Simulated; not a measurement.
**Molecular dynamics of ClH4NSi**

The input (input.yaml):

```yaml
crystal:
  periodic: [false, false, false]
  atoms:
    - { symbol: Si, position_ang: [-0.010273, 0.023541, 0.061571] }
    - { symbol: "N", position_ang: [0.055289, 0.141728, 1.767702] }
    - { symbol: H, position_ang: [-0.799134, 0.239648, 2.304033] }
    - { symbol: H, position_ang: [0.744423, -0.389648, 2.287319] }
    - { symbol: H, position_ang: [1.370176, 0.14123, -0.464291] }
    - { symbol: H, position_ang: [-0.91669, 1.081258, -0.444403] }
    - { symbol: Cl, position_ang: [-0.757892, -1.784457, -0.673632] }
basis:
  gaussian: { orbitals: def2-SVP }
hamiltonian:
  xc: r2scanh
  dispersion: d4
md:
  timestep: 2.5
  n_steps: 40
  ensemble: nvt_nose_hoover
  temperature: 500.0
  initial_velocities: maxwell_boltzmann
  seed: 721631
  nose_hoover: { tau: 300.0, chain_length: 1 }
```

Command:

```bash
$ dft run input.yaml --threads 2 --pin off --max-ram 3072MiB --backend cpu --events-out ev --progress --plain --runs-dir out
```

It starts from a relaxed structure.

Output, in part (step lines, the closing report, with atoms numbered from 0):

```
md step     0: t =     0.00 fs  T =   500.0 K  F+E_penalty+E_count = -21947.43852557 eV  E_kin = 0.323150 eV  conserved = -21947.11537557 eV  (24 SCF iters)
[... lines left out ...]
Total energy: -21933.07588397 eV, -806.0256719632 hartree
Atom 0 at    -0.011421     0.034896    -0.049268 Å, force     1.091922     1.099999     0.860916 eV/Å
Atom 1 at    -0.228033     1.116198     1.276465 Å, force    -0.603136    -0.933935    -1.692272 eV/Å
Atom 2 at    -5.893115    -3.926896     5.316621 Å, force     0.002356    -0.000942     0.000415 eV/Å
Atom 3 at     9.382816   -10.320689     8.392669 Å, force    -0.002300     0.000955    -0.000468 eV/Å
Atom 4 at     1.352632     0.202289    -0.603402 Å, force     0.248217    -0.625233    -0.175349 eV/Å
Atom 5 at    -0.540601     1.292401    -0.741279 Å, force    -0.534526     0.363407     0.809674 eV/Å
Atom 6 at    -0.756014    -1.785369    -0.638589 Å, force    -0.202532     0.095749     0.197084 eV/Å
Dipole moment:     0.090324    -0.167635    -0.287419 e Å
```

The steps, from the saved trajectory:

| time (fs) | T (K) | potential energy less start (eV) | conserved less start (meV/atom) |
| --- | --- | --- | --- |
| 0 | 500 | 0.000 | 0.00 |
| 2.5 | 407 | 0.079 | 2.72 |
| 5 | 227 | 0.198 | 3.10 |
| 7.5 | 92 | 0.276 | 1.79 |
| 10 | 63 | 0.309 | 3.70 |
| 12.5 | 165 | 0.238 | 3.00 |
| 15 | 328 | 0.117 | 0.77 |
| 17.5 | 420 | 0.068 | 2.28 |
| 20 | 392 | 0.089 | 2.67 |
| 22.5 | 263 | 0.162 | 1.25 |
| 25 | 100 | 0.291 | 4.61 |
| 27.5 | 40 | 0.339 | 5.88 |
| 30 | 144 | 0.247 | 2.38 |
| 32.5 | 294 | 0.182 | 6.93 |
| 35 | 407 | 0.124 | 8.99 |
| 37.5 | 441 | 0.064 | 3.54 |
| 40 | 323 | 0.236 | 17.08 |
| 42.5 | 165 | 0.426 | 29.69 |
| 45 | 194 | 0.333 | 19.06 |
| 47.5 | 245 | 0.705 | 76.95 |
| 50 | 683 | 1.142 | 179.64 |
| 52.5 | 705 | 1.132 | 180.26 |
| 55 | 1031 | 0.192 | 75.89 |
| 57.5 | 1113 | 0.682 | 153.47 |
| 60 | 1611 | 1.945 | 379.75 |
| 62.5 | 173 | 2.838 | 374.47 |
| 65 | 1746 | 1.918 | 388.17 |
| 67.5 | 409 | 1.482 | 202.36 |
| 70 | 1103 | 0.834 | 173.85 |
| 72.5 | 561 | 1.474 | 215.31 |
| 75 | 1619 | 0.674 | 198.66 |
| 77.5 | 8978 | 4.464 | 1419.82 |
| 80 | 45063 | 7.312 | 5170.80 |
| 82.5 | 42349 | 8.537 | 5154.52 |
| 85 | 40554 | 8.978 | 5152.90 |
| 87.5 | 40178 | 7.804 | 5090.80 |
| 90 | 47432 | 11.956 | 6553.18 |
| 92.5 | 87304 | 14.151 | 10952.14 |
| 95 | 78601 | 14.437 | 10844.08 |
| 97.5 | 70624 | 14.419 | 10843.72 |
| 100 | 62298 | 14.363 | 10843.94 |

All steps were run. The conserved energy changed by up to 11000 meV per atom, so the integration failed: the time step of 2.5 fs is too long for the fastest motions that this run met, and the later frames carry no physical meaning.

Parted: N2–H3 1.01 → 8.59 Å, N2–H4 1.01 → 16.55 Å. It ends as ClH2NSi + H + H. Pairs count as bonded within 1.25 times the sum of covalent radii (0.12 Å more for H–H).

Last frame:

```xyz
7
Properties=species:S:1:pos:R:3
Si -0.011 0.035 -0.049
N -0.228 1.116 1.276
H -5.893 -3.927 5.317
H 9.383 -10.321 8.393
H 1.353 0.202 -0.603
H -0.541 1.292 -0.741
Cl -0.756 -1.785 -0.639
```

Time of the run: 87 s on 2 threads of Intel(R) Xeon(R) Platinum 8259CL CPU @ 2.50GHz (Skylake/Cascade Lake), on a shared host, peak memory 0.17 GiB.
